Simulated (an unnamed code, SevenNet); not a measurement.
**1T (CdI2-type) HfTe2: properties by level of theory**

| level (code) | equilibrium lattice constant a (Å) | c axis length (Å) |
|---|---|---|
| SevenNet-0 | 3.970 | 6.692 |
| LDA (unnamed code) | 3.837 | 6.507 |
| PBE+SOC (unnamed code) | 3.973 | (withheld) |
| PBEsol-D3(BJ) (unnamed code) | 3.784 | (withheld) |
| rVV10 (unnamed code) | 4.013 | (withheld) |
| HSE06 (unnamed code) | 3.998 | (withheld) |

Task: Fill in the missing entries.

Result: 
- PBE+SOC (unnamed code), c axis length (Å): 7.168
- PBEsol-D3(BJ) (unnamed code), c axis length (Å): 6.405
- rVV10 (unnamed code), c axis length (Å): 6.748
- HSE06 (unnamed code), c axis length (Å): 7.157

Caveats: LDA has no dispersion term either, though it tends to give short spacings of layers, chains or molecules (LDA); the cell comes from a level without a dispersion term, which matters for the spacing of layers, chains or molecules (PBE+SOC, HSE06, and SevenNet-0, which was trained on PBE and PBE+U data); the relaxation could not lower the start's symmetry, so the cell can be a saddle point above a distorted one (SevenNet-0, LDA, PBE+SOC, PBEsol-D3(BJ), rVV10, HSE06). The unnamed code's density-functional and Hartree–Fock values are scalar-relativistic unless marked +SOC, with PAW data made under PBE. The HSE06 cell has 33.02 Å3/atom, while the fit of its pressures puts the equilibrium at 33.28 Å3/atom, so its small difference in c from PBE+SOC isn't resolved.
